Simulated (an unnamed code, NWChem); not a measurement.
## Worked example: the enthalpy of C3H6O → C2H2O + CH4

Species: C3H6O (allyl alcohol) `C=CCO`, singlet; C2H2O (ethynol) `C#CO`, singlet; CH4 (methane) `C`, singlet. This is a balance of energies; it says nothing on the path, which may need atoms to shift.

Shapes, held fixed at every level: PBE0-D4/def2-TZVP. Flexible molecules stand in one conformer, not always the lowest. Programs: NWChem 7.3.0. The zero-point and thermal terms to 298 K, harmonic and unscaled (PBE0-D4/def2-TZVP), stand in the table.

At B3LYP/6-31G* (spherical functions); 1 Eh = 2625.50 kJ/mol:

| species | energy (Eh) | H(298 K) − E (kJ/mol) | tabulated ΔfH (kJ/mol) |
| --- | --- | --- | --- |
| C3H6O | -193.106656 | 239.8 | -124.5 |
| C2H2O | -152.527957 | 96.3 | +92.7 |
| CH4 | -40.517622 | 127.4 | -74.5 |

Problem. Work out the reaction enthalpy at 298 K from the calculation and from the table of heats.

Solution. 
1. Electronic: (-152.527957) + (-40.517622) − [(-193.106656)] = 0.061077 Eh = +160.4 kJ/mol.
2. Zero-point and thermal: (96.3) + (127.4) − [(239.8)] = -16.1 kJ/mol.
3. Computed ΔH = +144.3 kJ/mol.
4. From the heats of formation (Active Thermochemical Tables, CRC Handbook of Chemistry and Physics): (92.7) + (-74.5) − [(-124.5)] = +142.7 kJ/mol.
5. Computed less tabulated: +1.6 kJ/mol. Tabulated heats carry uncertainties of their own.
